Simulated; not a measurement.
## Counterpoise correction, worked out

The pair of HF (SMILES F, atoms 1–2) and OCS (SMILES O=C=S, atoms 3–5), both closed shells, in one local arrangement (a lower one may exist), relaxed at PBE0-D4/def2-TZVP:

```xyz
5
angstrom
F -0.4411 -0.7208 -2.4025
H -0.4180 -0.6546 -1.4806
O -0.2286 -0.3140 0.4017
C 0.2350 0.3814 1.2017
S 0.8526 1.3080 2.2796
```

Program: an electronic-structure code. Basis: def2-TZVPPD. Cores are frozen in the correlated methods.

MP2 total energies in eV:

| system | geometry | basis functions | energy |
| --- | --- | --- | --- |
| pair | pair | all | -16632.44536 |
| HF | as in the pair | all (partner as ghosts) | -2730.38171 |
| OCS | as in the pair | all (partner as ghosts) | -13901.95165 |
| HF | as in the pair | its own | -2730.37342 |
| OCS | as in the pair | its own | -13901.93995 |
| HF | free (PBE0-D4 minimum) | its own | -2730.37406 |
| OCS | free (PBE0-D4 minimum) | its own | -13901.93704 |

Task: Work out the interaction energy with and without the counterpoise correction, the superposition error, and the binding energy from the relaxed fragments.

Result: Without correction: -16632.44536 − (-2730.37342) − (-13901.93995) = -0.13199 eV.
With correction (each fragment in the whole basis): -16632.44536 − (-2730.38171) − (-13901.95165) = -0.11200 eV = -2.58 kcal/mol.
The superposition error is the difference, 0.01999 eV, 15 % of the uncorrected value: each fragment borrows its partner's functions.
Deformation from the free shapes: 0.00064 eV for HF and -0.00291 eV for OCS (a small negative value is possible, since the free shapes are minima of another method).
Binding energy from relaxed fragments: -0.11200 + 0.00064 + (-0.00291) = -0.11427 eV = -2.64 kcal/mol (electronic, without zero-point energy; negative means bound). For comparison, the corrected interaction energy by CCSD(T) at an estimated basis limit (MP2 extrapolated from triple and quadruple zeta, plus CCSD(T) − MP2 in triple zeta) is -0.131 eV.

T1 diagnostic: at most 0.021.

For scale, one of the runs: CCSD(T)/def2-TZVPPD, 185 basis functions, launched by `dft run in.yaml --threads 2 --pin off --events-out ev --progress --plain --max-ram 5222MiB`. Hardware: 2 CPU threads of an Arm Neoverse V2, shared host. Wall time 40 s; peak host memory 1.9 GiB.
